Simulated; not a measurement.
## Co (P6₃/mmc, No. 194, 2 atoms in the cell; start mp-1271142)

All values below come from PBEsol (PAW).

Run with plane-wave cutoff 500 eV, 36×36×18 k mesh (along the axes of the cell as run), Fermi–Dirac smearing 0.1 eV, spin-polarised start, scalar-relativistic PAW data made under PBE.

Cell (relaxed at this level):

```
Co
1.0
    2.45621     0.00000     0.00000
   -1.22810     2.12714     0.00000
    0.00000     0.00000     3.97228
Co
2
Cartesian
  1.22810   0.70905   0.99307
  0.00000   1.41809   2.97921
```

```
Property          Value
--------  -------------
band gap  zero (no gap)
```

Note: the cell is ferromagnetic, with about 1.63 μB on each Co; this order was assumed, not searched for; the relaxation kept the start's hcp symmetry.

The computed numbers hold no vibrational or temperature effects.

A start named mp-… is a Materials Project structure, which need not be a measured phase.
